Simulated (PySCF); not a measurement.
# NEVPT2(7,7)/cc-pVDZ (max memory mb 1860) run of BNH3 (SMILES B[NH])

What is the vertical ionisation energy of BNH3 at NEVPT2(7,7)/cc-pVDZ (max memory mb 1860)? The job is set up through a Python script.

Program for the calculation: PySCF 2.14.0.

### Step 1. Starting point

BNH3: 5 atoms, total charge 0, spin state doublet. SMILES: `B[NH]`. Geometry: relaxed at PBE0-D4/def2-TZVP. This is one conformer, not always the lowest.

Bond lengths: B1–N2 1.329 Å, B1–H3 1.210 Å, B1–H4 1.204 Å, N2–H5 0.999 Å. Angles: B1–N2–H5 163.9°, N2–B1–H3 118.8°, N2–B1–H4 121.2°, H3–B1–H4 119.9°.

### Step 2. A single-point energy at NEVPT2(7,7)/cc-pVDZ (max memory mb 1860)

The input, job.py:

```python
import numpy
from pyscf import gto, scf, mp, mcscf, mrpt

molecule = gto.M(
    atom='''
B   -0.310800  -0.370100  -0.091600
N    0.531200   0.655200  -0.019800
H   -0.414800  -1.107400   0.862500
H   -0.964100  -0.573100  -1.081900
H    1.208400   1.321700   0.289300
''',
    charge=0,
    verbose=3,
    spin=1,
    basis='cc-pvdz',
    max_memory=1860,
)

hf = scf.ROHF(molecule)
hf.conv_tol = 1e-10
hf.kernel()
if not hf.converged:
    hf = hf.newton().run(hf.mo_coeff, hf.mo_occ)

pt = mp.MP2(scf.addons.convert_to_uhf(hf)).run()
noons, natorbs = mcscf.addons.make_natural_orbitals(pt)
print('natural occupations', numpy.round(noons[:40], 4))
cas = mcscf.CASSCF(hf, 7, 7)
cas.fix_spin_(ss=0.75)
cas.natorb = True
cas.kernel(natorbs)
e_pt2 = mrpt.NEVPT(cas).kernel()
energy = cas.e_tot + e_pt2
print('Final energy', energy)
```

Command:

```
$ OMP_NUM_THREADS=1 python job.py
```

What it wrote:

```text
converged SCF energy = -80.8411586946636
E(UMP2) = -81.0730532189802  E_corr = -0.231894524316542
E(SCS-UMP2) = -81.0753522157544  E_corr = -0.23419352109078
natural occupations [1.9999e+00 1.9998e+00 1.9835e+00 1.9759e+00 1.9719e+00 1.9684e+00
 1.9590e+00 9.9390e-01 2.7900e-02 1.6800e-02 1.5800e-02 1.1800e-02
 1.0500e-02 8.2000e-03 7.0000e-03 6.9000e-03 5.9000e-03 5.2000e-03
 5.1000e-03 4.2000e-03 3.7000e-03 3.0000e-03 2.7000e-03 2.4000e-03
 1.8000e-03 1.4000e-03 1.2000e-03 8.0000e-04 8.0000e-04 6.0000e-04
 6.0000e-04 5.0000e-04 5.0000e-04 4.0000e-04 4.0000e-04 4.0000e-04
 3.0000e-04 3.0000e-04 2.0000e-04 1.0000e-04]
CASSCF energy = -80.9137905046315
CASCI E = -80.9137905046315  E(CI) = -16.4741470949792  S^2 = 0.7500000
Sr    (-1)',   E = -0.03894762724587
Si    (+1)',   E = -0.00336541367643
Sijrs (0)  ,   E = -0.04343693347049
Sijr  (+1) ,   E = -0.00514089098263
Srsi  (-1) ,   E = -0.01883490123836
Srs   (-2) ,   E = -0.03901104083270
Sij   (+2) ,   E = -0.00058218661093
Sir   (0)' ,   E = -0.01088115025750
Nevpt2 Energy = -0.160200144314908
Final energy -81.07399064894646
```

It took 3.6 s on 1 thread of Arm Neoverse V1, shared host; peak memory 0.13 GiB.

### Step 3. The singlet cation, same level

The input, calc.py:

```python
import numpy
from pyscf import gto, scf, mp, mcscf, mrpt

molecule = gto.M(
    atom='''
B   -0.310800  -0.370100  -0.091600
N    0.531200   0.655200  -0.019800
H   -0.414800  -1.107400   0.862500
H   -0.964100  -0.573100  -1.081900
H    1.208400   1.321700   0.289300
''',
    verbose=3,
    charge=1,
    basis='cc-pvdz',
    max_memory=1860,
)

mf = molecule.RHF()
mf.conv_tol = 1e-10
mf.kernel()
if not mf.converged:
    mf = mf.newton().run(mf.mo_coeff, mf.mo_occ)

pt = mp.MP2(scf.addons.convert_to_uhf(mf)).run()
noons, natorbs = mcscf.addons.make_natural_orbitals(pt)
print('natural occupations', numpy.round(noons[:40], 4))
cas = mcscf.CASSCF(mf, 7, 6)
cas.fix_spin_(ss=0.0)
cas.natorb = True
cas.kernel(natorbs)
e_pt2 = mrpt.NEVPT(cas).kernel()
energy = cas.e_tot + e_pt2
print('E(%s) = %.9f' % ('NEVPT2', energy))
```

Command:

```
$ OMP_NUM_THREADS=1 python calc.py
```

What it wrote:

```text
converged SCF energy = -80.4600263502435
E(UMP2) = -80.6889180141714  E_corr = -0.228891663927936
E(SCS-UMP2) = -80.6930410279955  E_corr = -0.233014677752014
natural occupations [1.9999e+00 1.9998e+00 1.9824e+00 1.9739e+00 1.9656e+00 1.9616e+00
 1.9433e+00 4.8800e-02 2.5700e-02 1.7000e-02 1.4300e-02 9.7000e-03
 9.3000e-03 6.9000e-03 6.1000e-03 4.8000e-03 4.6000e-03 4.1000e-03
 3.7000e-03 3.2000e-03 2.5000e-03 2.5000e-03 2.1000e-03 1.3000e-03
 1.0000e-03 9.0000e-04 7.0000e-04 6.0000e-04 5.0000e-04 5.0000e-04
 5.0000e-04 4.0000e-04 4.0000e-04 3.0000e-04 3.0000e-04 3.0000e-04
 2.0000e-04 2.0000e-04 1.0000e-04 1.0000e-04]
CASSCF energy = -80.5531416090384
CASCI E = -80.5531416090384  E(CI) = -12.8578117526929  S^2 = 0.0000000
Sr    (-1)',   E = -0.02477310898097
Si    (+1)',   E = -0.00466040334694
Sijrs (0)  ,   E = -0.02382193490053
Sijr  (+1) ,   E = -0.00738473671216
Srsi  (-1) ,   E = -0.02700191846808
Srs   (-2) ,   E = -0.02458022014540
Sij   (+2) ,   E = -0.00265549550911
Sir   (0)' ,   E = -0.03833177993598
Nevpt2 Energy = -0.153209597999174
E(NEVPT2) = -80.706351207
```

It took 2.6 s on 1 thread of Arm Neoverse V1, shared host; peak memory 0.13 GiB.

### Step 4. Results

Level: NEVPT2(7,7)/cc-pVDZ (max memory mb 1860).

```
                                             quantity         value
                           doublet BNH3: total energy  -81.07399 Eh
   doublet BNH3: dipole moment (Hartree–Fock density)        1.83 D
                         singlet cation: total energy  -80.70635 Eh
  singlet cation: HOMO energy (Hartree–Fock orbitals)     -21.62 eV
  singlet cation: LUMO energy (Hartree–Fock orbitals)      -8.58 eV
singlet cation: HOMO–LUMO gap (Hartree–Fock orbitals)      13.04 eV
   vertical ionisation energy (to the singlet cation)     10.004 eV
```

In words: The vertical ionisation energy comes to 10.00 eV (965 kJ/mol). Only the singlet of the ionised species was computed; a triplet could lie lower. Mulliken charges (doublet BNH3) of the mean-field density run from -0.09 on H3 to +0.15 on H5.
